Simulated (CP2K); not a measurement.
**IPEA1-xTB run of C3H5FO (SMILES C/C=C(\O)F)**

What is the energy change on altering one bond length of C3H5FO at IPEA1-xTB? 

The calculation is run with CP2K 2026.2.

3 further runs of the same task are left out: 2 that didn't finish, 1 set aside as unsound or not needed.

### Step 1. The structure to begin with

C3H5FO: 10 atoms, total charge 0, spin state singlet. As SMILES, `C/C=C(\O)F`. The shape is that of a GFN2-xTB optimisation. This is one conformer, not always the lowest.

Bond lengths: C1–C2 1.493 Å, C2–C3 1.321 Å, C3–O4 1.343 Å, C3–F5 1.359 Å, C1–H6 1.089 Å, C1–H7 1.086 Å, C1–H8 1.089 Å, C2–H9 1.077 Å, O4–H10 0.965 Å. Some angles: C1–C2–C3 123.4°, C2–C3–O4 127.2°, C2–C3–F5 120.6°, O4–C3–F5 112.3°, C1–C2–H9 118.5°, C3–C2–H9 118.1°, C2–C1–H6 110.2°, C2–C1–H7 110.3°, C2–C1–H8 110.2°, C3–O4–H10 109.5°.

### Step 2. The energy at IPEA1-xTB

File qs.inp:

```
&GLOBAL
    PROJECT_NAME qs
    RUN_TYPE ENERGY
    PRINT_LEVEL MEDIUM
&END GLOBAL

&FORCE_EVAL
    METHOD Quickstep
    &DFT
        CHARGE 0
        MULTIPLICITY 1
        &QS
            METHOD XTB
            EPS_DEFAULT 1.0E-10
            &XTB
                GFN_TYPE TBLITE
                &TBLITE
                    METHOD IPEA1
                &END TBLITE
                CHECK_ATOMIC_CHARGES F
            &END XTB
        &END QS
        &POISSON
            PERIODIC NONE
            POISSON_SOLVER ANALYTIC
        &END POISSON
        &SCF
            SCF_GUESS ATOMIC
            EPS_SCF 1.0E-07
            MAX_SCF 150
            ADDED_MOS 4
            &DIAGONALIZATION
                ALGORITHM STANDARD
            &END DIAGONALIZATION
            &MIXING
                METHOD DIRECT_P_MIXING
                ALPHA 0.4
            &END MIXING
        &END SCF
        &PRINT
            &MOMENTS
                PERIODIC F
                REFERENCE COM
                MAX_MOMENT 1
            &END MOMENTS
            &MO ON
                ENERGIES T
                OCCUPATION_NUMBERS T
                NDIGITS 6
                &EACH
                    QS_SCF 0
                &END EACH
                ADD_LAST NUMERIC
            &END MO
            &HIRSHFELD OFF
            &END HIRSHFELD
        &END PRINT
    &END DFT
    &SUBSYS
        &CELL
            ABC [angstrom] 20.3 19.2 19.1
            PERIODIC NONE
        &END CELL
        &COORD
            C     -1.153690    -0.797990     0.101530
            C     -0.207250     0.231230     0.623960
            C      0.869660     0.627810    -0.030810
            O      1.293320     0.198550    -1.231190
            F      1.693410     1.570390     0.498950
            H     -2.153560    -0.376550     0.007510
            H     -0.824350    -1.152890    -0.870090
            H     -1.210030    -1.641120     0.788720
            H     -0.409320     0.674580     1.584720
            H      2.101800     0.665990    -1.473300
        &END COORD
        &TOPOLOGY
            &CENTER_COORDINATES
            &END CENTER_COORDINATES
        &END TOPOLOGY
    &END SUBSYS
&END FORCE_EVAL
```

Started as:

```sh
$ OMP_NUM_THREADS=1 cp2k.psmp -i qs.inp -o qs.out
```

What it wrote:

```text
CP2K| version string:                                       CP2K version 2026.2
[...]
 GLOBAL| Method name                                                        CP2K
[...]
 GLOBAL| Run type                                                         ENERGY
[...]
                             - Atoms:                                         10
[...]
                             - Spherical basis functions:                     35
[...]
 Number of electrons:                                                         30
[...]
  *** SCF run converged in    18 steps ***
[...]
  Fermi energy:                                                -0.27770987298320
[...]
 TB_DIPOLE| Moment [Debye]         -0.35025850      -0.50050667      -0.41423180
 TB_DIPOLE| Derivative [a.u.]       0.00000000       0.00000000       0.00000000
[...]
 ENERGY| Total FORCE_EVAL ( QS ) energy [hartree]            -20.167796850853769
[...]
```

Run time: 1.2 s. Hardware: 1 thread of AMD EPYC 7R43 (Zen 3), shared host; peak memory 0.18 GiB.

### Step 3. The distorted shape at the same level

File gas.inp:

```
&GLOBAL
   PROJECT gas
   RUN_TYPE ENERGY
   PRINT_LEVEL MEDIUM
&END

&FORCE_EVAL
   METHOD QUICKSTEP
   &DFT
      ! Quickstep
      &QS
         METHOD XTB
         EPS_DEFAULT 1.0E-10
         &XTB
            GFN_TYPE TBLITE
            &TBLITE
               METHOD IPEA1
            &END
            CHECK_ATOMIC_CHARGES F
         &END
      &END
      ! no periodic images
      &POISSON
         PERIODIC NONE
         POISSON_SOLVER ANALYTIC
      &END
      &SCF
         SCF_GUESS ATOMIC
         EPS_SCF 1.0E-07
         MAX_SCF 150
         ADDED_MOS 4
         &DIAGONALIZATION
            ALGORITHM STANDARD
         &END
         &MIXING
            METHOD DIRECT_P_MIXING
            ALPHA 0.4
         &END
      &END
      ! extra output
      &PRINT
         &MOMENTS
            PERIODIC F
            REFERENCE COM
            MAX_MOMENT 1
         &END
         &MO ON
            ENERGIES T
            OCCUPATION_NUMBERS T
            NDIGITS 6
            &EACH
               QS_SCF 0
            &END
            ADD_LAST NUMERIC
         &END
         &HIRSHFELD OFF
         &END
      &END
   &END
   ! structure
   &SUBSYS
      ! box in angstrom
      &CELL
         ABC 20.2 19.2 19
         PERIODIC NONE
      &END
      &COORD
         C     -1.072857    -0.751255     0.077324
         C     -0.126417     0.277965     0.599754
         C      0.950493     0.674545    -0.055016
         O      1.374153     0.245285    -1.255396
         F      1.774243     1.617125     0.474744
         H     -2.072727    -0.329815    -0.016696
         H     -0.743517    -1.106155    -0.894296
         H     -1.129197    -1.594385     0.764514
         H     -0.328487     0.721315     1.560514
         H      2.101800     0.665990    -1.473300
      &END
      &TOPOLOGY
         &CENTER_COORDINATES
         &END
      &END
   &END
&END
```

Started as:

```sh
$ OMP_NUM_THREADS=1 cp2k.psmp -i gas.inp -o gas.out
```

What it wrote:

```text
CP2K| version string:                                       CP2K version 2026.2
[...]
 GLOBAL| Method name                                                        CP2K
[...]
 GLOBAL| Run type                                                         ENERGY
[...]
                             - Atoms:                                         10
[...]
                             - Spherical basis functions:                     35
[...]
 Number of electrons:                                                         30
[...]
  *** SCF run converged in    18 steps ***
[...]
  Fermi energy:                                                -0.27864223009693
[...]
 TB_DIPOLE| Moment [Debye]         -0.44347719      -0.55177451      -0.38255613
 TB_DIPOLE| Derivative [a.u.]       0.00000000       0.00000000       0.00000000
[...]
 ENERGY| Total FORCE_EVAL ( QS ) energy [hartree]            -20.155564742136807
[...]
```

Run time: 1.2 s. Hardware: 1 thread of AMD EPYC 7R43 (Zen 3), shared host; peak memory 0.19 GiB.

### Step 4. Outcome

Level: IPEA1-xTB.

| quantity | value |
| --- | --- |
| first shape: total energy | -20.16780 Eh |
| first shape: dipole moment (from atomic charges alone) | 0.74 D |
| first shape: HOMO energy | -10.80 eV |
| first shape: LUMO energy | -6.66 eV |
| first shape: HOMO–LUMO gap | 4.14 eV |
| distorted shape: total energy | -20.15556 Eh |
| distorted shape: dipole moment (from atomic charges alone) | 0.80 D |
| distorted shape: HOMO energy | -10.82 eV |
| distorted shape: LUMO energy | -6.69 eV |
| distorted shape: HOMO–LUMO gap | 4.14 eV |
| energy change with the O4–H10 bond shortened from 0.965 to 0.868 Å | 0.333 eV |

With the O4–H10 bond shortened from 0.965 to 0.868 Å the energy rises by 0.33 eV (32.1 kJ/mol). The first shape isn't relaxed at this level, so the change isn't measured from a minimum. The dipole (first shape) comes from point charges on the atoms alone, without atomic dipoles, so it is partial. The dipole (distorted shape) comes from point charges on the atoms alone, without atomic dipoles, so it is partial.
